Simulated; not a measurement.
input.yaml

```yaml
crystal:
  lattice:
    - [3.5561502319, 0.0, 0.0]
    - [-1.778075116, 3.0797164404, 0.0]
    - [0.0, 0.0, 11.6143866573]
  atoms:
    - { symbol: Cm, position: [0.0, 0.0, 0.0], spin: 7.0 }
    - { symbol: Cm, position: [0.0, 0.0, 0.5], spin: 7.0 }
    - { symbol: Cm, position: [0.3333333333, 0.6666666667, 0.25], spin: -7.0 }
    - { symbol: Cm, position: [0.6666666667, 0.3333333333, 0.75], spin: -7.0 }
hamiltonian:
  xc: pbesol
  pseudopotentials:
    kind: paw
    paw:
      Cm: "pseudopotentials/Cm.paw"
basis:
  ecutwfc: 420
  fft_grid_basis: typed
kpoints:
  mp_grid: { grid: [10, 10, 3], shift: [0, 0, 0] }
magnetization:
  spin_polarized: true
scf:
  occupations: { method: fermi_dirac, width: 0.05 }
relax:
  max_steps: 60
  f_tol: 0.01
  cell: { fix: [volume] }
```

Terminal output

```
Warning: the record states the generating functional pbe (its physics header spells it `PBE`), which answers neither for hamiltonian.xc's functional nor for the pbesol family's — results may be inconsistent (PPs are generated against a specific XC)
Engine: dft, x86_64-unknown-linux-gnu
Pseudopotentials: kind: paw
Pseudopotential: Cm, paw, valence charge 18, recommended cutoff 420 eV (normal) 
Functional definition: PBEsol
  exchange = pbesol_x
  correlation = pbesol_c
Crystal: 4 atoms, lattice volume = 127.200 Å³
Basis set: ecut = 420 eV, 2445 PW (Γ), exchange–correlation on 48×48×160 points (8 copies of the dense FFT grid, shifted against one another)
Bands: 60, of which v1, the nominal top of the filled ones, is band 36 counted from 1 (35 counted from 0)
Symmetry: 24 space group operations
Space group: P63/mmc (ITA 194), of the structure as read, at distance tolerance 5.0e-5 Å
Magnetic group: BNS 194.263 (UNI 1493), of the structure as read, at distance tolerance 5.0e-5 Å
k-points: 28 of 300
Non-local potential: Cm, projectors of the file, l = 0: 3, l = 1: 2, l = 2: 2, l = 3: 3
PAW form: soft (Blöchl's): semilocal exchange-correlation on the pseudo side does not see the compensation charge
PAW frozen core: Cm, regenerated for the run's functional, and the local potential with it (the file was generated under x = pbe(κ = 0.804, μ = 0.2195149727645171), c = pbe(β = 0.06672455060314922))
PAW one-centre angular grid: Cm, 590 points (default); XC on 64 Gauss nodes
Initial density: superposition of atomic densities (chi_scale 0.1, normalization cell)
Starting moments: Σ|m| = 28 μB on 4 of 4 sites
Starting magnetic order: compensated ferrimagnet; no operation exchanges its spin sublattices
Initial wavefunctions: pseudopotential atomic-orbital guess
Functional: x = pbesol(κ = 0.804, μ = 0.12345679012345678), c = pbesol(β = 0.046)
iter 1 solved again at ethr=7.16e-4 eV; its pass at ethr=3.10e-3 eV (dr2=5.15e-1 eV) is discarded
SCF iter   1: F=—  HF=-63975.042973 eV  |F-HF|=—  |Δ(HF+E_count)|=         —  Δρ=1.16e-2 (↑1.16e-2 ↓1.16e-2)  dr2=5.14e-1  dr2_m=5.45e-2  M=0.017 μB ∫|m|=28.309 μB  β_m=0.30  ethr=7.16e-4  ⟨swp⟩=1.8  Hψ=14244  notcnv=0
Mixer restart at iter 1: flushing history
spin=Collinear: Kerker preconditioning applied to the charge; magnetization (m = ρ↑ − ρ↓) channel mixes plain (no charge-response kernel on spin).
SCF iter   2: F=—  HF=-63974.989205 eV  |F-HF|=—  |Δ(HF+E_count)|=   5.38e-2  Δρ=8.00e-3 (↑7.92e-3 ↓8.00e-3)  dr2=2.68e-1  dr2_m=2.33e-2  M=0.022 μB ∫|m|=28.426 μB  β_m=0.63  ethr=7.14e-4  ⟨swp⟩=2.0  Hψ=4571  notcnv=0
SCF iter   3: F=—  HF=-63974.926265 eV  |F-HF|=—  |Δ(HF+E_count)|=   6.29e-2  Δρ=1.59e-3 (↑1.59e-3 ↓1.58e-3)  dr2=9.49e-3  dr2_m=1.31e-3  M=0.039 μB ∫|m|=28.722 μB  β_m=0.75  ethr=3.72e-4  ⟨swp⟩=2.2  Hψ=6104  notcnv=0  defer=24
...
SCF iter   8: F=-63974.955521 eV  HF=-63974.955521 eV  |F-HF|=1.46e-11  |Δ(HF+E_count)|=  1.46e-11  Δρ=4.16e-8 (↑1.72e-8 ↓4.16e-8)  dr2=4.95e-12  dr2_m=4.35e-13  M=0.094 μB ∫|m|=28.657 μB  ethr=1.00e-12  ⟨swp⟩=2.1  Hψ=8701  notcnv=0
SCF 4 converged in 8 iterations: F = -63974.955521 eV  dr2 = 4.95e-12
relax step   4: F+E_penalty+E_count = -63974.95552080 eV  Δ(F+E_penalty+E_count) = +6.723e-5 eV  max|allowed force component| = 1.879e-17 eV/Å  Δτ_max = 0.0000 Å  P = -4.734 GPa  Ω = 127.200 Å³  fix = [volume]  reactions: volume -4.734 GPa  stress off target by 7.50e-3 GPa on what of the cell is left free  SCF on the basis re-selected at this cell (its energy is not comparable with the rows above)  (8 SCF iters)
basis re-selected at this cell: Δ(F+E_penalty+E_count) = +6.723e-5 eV, ΔP = +0.000 GPa vs the last step (what re-selecting the basis moved, of the pressure what is left beyond the Pulay correction that the steps carried, after the strain that the cell walked since its last selection, with what the two solves' SCF thresholds leave and, on support functions, any second-order correction that the steps lacked; it is no measure of the basis error at this ecutwfc). The dense FFT grid was sized anew with the basis: this SCF ran on 25×25×80 points, the steps before it on 24×24×80, so part of this shift can come from that change (see relax.cell in the input reference). This SCF's stress stands 7.50e-3 GPa from its target on what of the cell is left free (relax.cell.stress_tol is 5.00e-2 GPa) and its largest allowed force component is 1.88e-17 eV/Å (relax.f_tol is 1.00e-2 eV/Å): within both
SCF converged after 8 iterations
Magnetization: 0.0937 μB (36.0468 up, 35.9532 down)
Absolute magnetization: 28.6572 μB (∫|ρ↑−ρ↓|, with the PAW one-centre terms)
Spin contamination: 14.0599 ħ² per cell (⟨S²⟩ above its minimum at these occupations)
Per-site moments (μB) at R_I (Å): [(6.970627179532842, 1.452123486987795), (6.970627179532839, 1.4521234869877953), (-6.941073478016768, 1.4521234869877955), (-6.941073478016766, 1.452123486987795)]
Free energy (F): -63974.955521 eV
Harris-Foulkes:  -63974.955521 eV  (|F-HF|=1.46e-11)
Internal energy: -63974.910965 eV  (E = F + TS)
E sigma→0 (E₀):  -63974.933243 eV
Entropy (-TS):   -0.044556 eV (-11.139 meV/atom)
Fermi energy:    14.545073 eV
--- Per-component energies (eV) ---
  E_band       = 60.706990
  E_kinetic    = 1426.803617
  E_local      = -7203.198374  (includes V_loc(G=0)·N_el)
  E_nonlocal   = 3138.069166
  E_hartree    = 2690.730032
  E_xc         = -697.121745
  E_vxc        = -764.531340  (∫ρ·V_xc dr)
  E_paw        = -54825.898706  (= ΣΔE_a)
  E_vpaw       = -1917.895957  (= ΣTr[D̂ρ^β])
  E_aug_tail   = 0.000005  (compensation charges beyond the density's cutoff)
  E_ewald      = -8505.301514
  E_core_change = 1.006554  (= ΣΔE_core)
  E_smearing   = -0.044556  (= −TS)
  E_closure    = -0.000000  (closes the sum)
  Σ components = -63974.955521   (vs F -63974.955521, Δ=0.00e0)
--- Forces (eV/Å), atoms counted from 1 ---
  atom   1  Cm    -0.00000000     0.00000000     0.00000000
  atom   2  Cm    -0.00000000     0.00000000     0.00000000
  atom   3  Cm     0.00000000     0.00000000     0.00000000
  atom   4  Cm    -0.00000000    -0.00000000    -0.00000000
  max |Σ_I F_I| component: 2.31e-18 eV/Å
--- Stress (GPa, compression-positive) ---
       -4.737937       0.000000      -0.000000
        0.000000      -4.737937       0.000000
       -0.000000       0.000000      -4.726691
  P = ⅓ Tr σ = -4.7342 GPa (-47.342 kbar)
--- Relaxed structure (3 steps of the walk, 3 accepted, 1 SCFs on fresh bases) ---
  F+E_penalty+E_count = -63974.95552080 eV   max|allowed force component| = 1.879e-17 eV/Å   (the final SCF, on the basis selected at the relaxed cell)
  cell:  # Å, volume = 127.2000 Å³
    - [3.593151136939418, 2.91679516009309e-11, 3.631563260935832e-34]
    - [-1.796575568494969, 3.1117601642118897, -8.007551645701877e-34]
    - [1.1860685610510027e-33, -2.335072479569162e-33, 11.376417177006036]
  atoms:
    - { symbol: Cm, position: [-1.4232480484218624e-34, -1.4135730445589347e-34, 1.0996923044518084e-48] }
    - { symbol: Cm, position: [-1.3042476771853442e-34, -1.1530065847310593e-34, 0.5000000000000001] }
    - { symbol: Cm, position: [0.33333333333333337, 0.6666666666666667, 0.25000000000000006] }
    - { symbol: Cm, position: [0.6666666666666666, 0.3333333333333333, 0.75] }
```

Open f shells have many self-consistent states, so the state found may not be the lowest.

Time and hardware: the PBEsol relaxation behind this (4 atoms in its input) needed 21 s of wall time on 4 threads (processor not recorded). The program was a development build.
